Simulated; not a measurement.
**BFH: rigid scan of one bond length**

How does the energy of BFH change as one bond is stretched? Aim: a rigid scan of one bond length, for BFH, run from a script. SMILES: [BH]F.

Computed with an electronic-structure code through its Python package. Level of theory: PBE/def2-TZVP.

### 1 Starting point

Bond lengths: B1–F2 1.424 Å, B1–H3 1.134 Å. Angles: F2–B1–H3 126.7°.

The script holds or builds the structure itself.

### 2 Script

File bfh.py:

```python
# -*- coding: utf-8 -*-
"""Stretching a bond of BFH, the rest held rigid."""

import dft as az
import numpy as np

BASIS = "def2-TZVP"
XC = "pbe"

geometry_ang = [
    ("B", (-0.3354, 0.088, -0.1824)),
    ("F", (0.6544, 0.888, 0.4574)),
    ("H", (-0.33, -1.0408, -0.2882)),
]
mol = az.Crystal.molecule()
for symbol, xyz in geometry_ang:
    mol = mol.atom(symbol, xyz)

symbols = [site.symbol for site in mol.cartesian_sites]
start = np.array([site.position_ang for site in mol.cartesian_sites])
axis = (start[2] - start[0]) / np.linalg.norm(start[2] - start[0])
moving = [2]
lengths, energies = [0.998, 1.043, 1.088, 1.134, 1.179, 1.224, 1.27, 1.338], []
for length in lengths:
    xyz = start.copy()
    xyz[moving] += (length - np.linalg.norm(start[2] - start[0])) * axis
    point = az.Crystal.molecule()
    for symbol, place in zip(symbols, xyz):
        point = point.atom(symbol, place.tolist())
    calc = (
        point.calculation()
        .basis(gaussian=BASIS)
        .functional(XC)
        .spin("collinear", total=1)
    )
    rep = calc.run(threads=1).report
    energies.append(rep["free_energy_ev"])
    print(f"r = {length:6.3f} A  E = {energies[-1]:.5f} eV  <S^2> = {abs(rep['mean_field']['state']['spin_squared']):.3f}")

# quartic fit about the minimum
fit = np.polynomial.Polynomial.fit(lengths, np.array(energies) - min(energies), 4).convert()
roots = [r.real for r in fit.deriv().roots() if abs(r.imag) < 1e-9 and fit.deriv(2)(r.real) > 0]
r_e = min(roots, key=lambda r: abs(r - lengths[int(np.argmin(energies))]))
print(f"minimum of the fit at {r_e:.4f} A, force constant {fit.deriv(2)(r_e):.2f} eV/A^2")
```

### 3 What the engine is handed

The engine receives this input (first run):

```yaml
crystal:
  periodic: [false, false, false]
  atoms:
    - { symbol: B, position_ang: [-0.3354, 0.088, -0.1824] }
    - { symbol: F, position_ang: [0.6544, 0.888, 0.4574] }
    - { symbol: H, position_ang: [-0.3306466139687213, -0.905633731871744, -0.27553115594616456] }
basis:
  gaussian:
    orbitals: def2-TZVP
hamiltonian:
  xc: pbe
magnetization:
  spin_polarized: true
  initial_magnetization: 1.0
```

### 4 Running it

The run is started by

```bash
> python bfh.py
```

The program printed:

```text
r =  0.998 A  E = -3404.96398 eV  <S^2> = 0.752
r =  1.043 A  E = -3405.26776 eV  <S^2> = 0.752
r =  1.088 A  E = -3405.47072 eV  <S^2> = 0.752
r =  1.134 A  E = -3405.59494 eV  <S^2> = 0.752
r =  1.179 A  E = -3405.65158 eV  <S^2> = 0.752
r =  1.224 A  E = -3405.65735 eV  <S^2> = 0.752
r =  1.270 A  E = -3405.62184 eV  <S^2> = 0.752
r =  1.338 A  E = -3405.51204 eV  <S^2> = 0.752
minimum of the fit at 1.2069 A, force constant 21.40 eV/A^2
```

It took 5.5 s on 1 thread of Arm Neoverse V2, shared host; peak memory 0.17 GiB.

### 5 What changed from run to run

The engine's inputs for some of the other runs:

Run 4, against run 1:

```diff
@@ -6 +6 @@
-    - { symbol: H, position_ang: [-0.3306466139687213, -0.905633731871744, -0.27553115594616456] }
+    - { symbol: H, position_ang: [-0.32999885795644285, -1.0410387294013603, -0.2882223755941389] }
```

Run 5, against run 1:

```diff
@@ -6 +6 @@
-    - { symbol: H, position_ang: [-0.3306466139687213, -0.905633731871744, -0.27553115594616456] }
+    - { symbol: H, position_ang: [-0.32978452692296834, -1.0858418535839542, -0.2924216762129539] }
```

Run 7, against run 1:

```diff
@@ -6 +6 @@
-    - { symbol: H, position_ang: [-0.3306466139687213, -0.905633731871744, -0.27553115594616456] }
+    - { symbol: H, position_ang: [-0.3293511019441644, -1.1764437269309769, -0.3009135952421132] }
```

### 6 Run by run

One row for each of the 8 runs:

```csv
run,distance (Å),energy from run 6 (eV),<S²>,SCF cycles,CPU time (s)
1,1.00,0.6934,0.75,18,0.69
2,1.04,0.3896,0.75,15,0.62
3,1.09,0.1866,0.75,15,0.62
4,1.13,0.0624,0.75,15,0.62
5,1.18,0.0058,0.75,15,0.63
6,1.22,0.0000,0.75,15,0.62
7,1.27,0.0355,0.75,15,0.62
8,1.34,0.1453,0.75,15,0.62
```

### 7 Summary of results

```
                        quantity     value
bond length at the fit's minimum  1.2069 Å
                   runs compared         8
                 range of energy  0.693 eV
      lowest point, distance (Å)      1.22
```

**Reading.** The curve has its lowest point inside the range, at 1.22. The ends stand 0.693 and 0.145 eV above it. The distance scanned is the script's pair 0, 2. Reading the output:
- The rest of the molecule is held rigid at a force-field or estimated start geometry, and the basis set is modest; single-reference methods fail as a bond breaks.
